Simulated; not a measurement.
The same path of H + H4Si (6 atoms, charge 0, multiplicity 2) was run twice with different band settings. Lost on the way: Si1–H2. Made: H2–H6.

All numbers below come from UKS BHLYP-D4/def2-SVP.

Relaxed end points:

```xyz
6
Properties=species:S:1:pos:R:3
Si 0.000 0.000 -0.192
H 0.000 0.000 1.289
H 1.395 0.000 -0.688
H -0.697 1.208 -0.689
H -0.697 -1.208 -0.689
H 0.000 0.000 3.890
```

```xyz
6
Properties=species:S:1:pos:R:3
Si 0.001 0.000 -0.569
H 0.000 0.000 2.897
H 1.412 0.000 -1.020
H -0.705 1.222 -1.019
H -0.705 -1.222 -1.019
H 0.000 0.000 3.651
```

Common settings: movable images 7; climbing image yes; spring 5.0 eV/Å²; optimiser quadratic models (default); force threshold 0.03 eV/Å; iteration limit 60; end points relaxed.

| run | start path |
| --- | --- |
| 1 | through a guess of the saddle point |
| 2 | straight line |

Question: What does each run give, and how far can it be trusted?

Answer: Run 1: converged after 6 iterations, highest image 0.130 eV above the first end. A vibrational analysis at the climbing image gives one clearly imaginary mode, 1011i cm⁻¹: a first-order saddle point.
Run 2: converged after 13 iterations, highest image 0.130 eV above the first end. Another band between the same ends (7 images) ends at a top of the same energy, where a vibrational analysis finds 1 clearly imaginary mode.

Wall times: BHLYP-D4/def2-SVP relaxation (2 runs, 6 atoms), 5.2 to 6.2 s each; BHLYP-D4/def2-SVP vibrational analysis, 12 s; BHLYP-D4/def2-SVP path search (2 runs, 6 atoms), 38 to 76 s each. They ran on one thread of Intel Xeon Platinum 8488C (Sapphire Rapids). The times give a sense of scale, and aren't a controlled comparison. The hosts were shared, so the times are rough. The program was a development build.
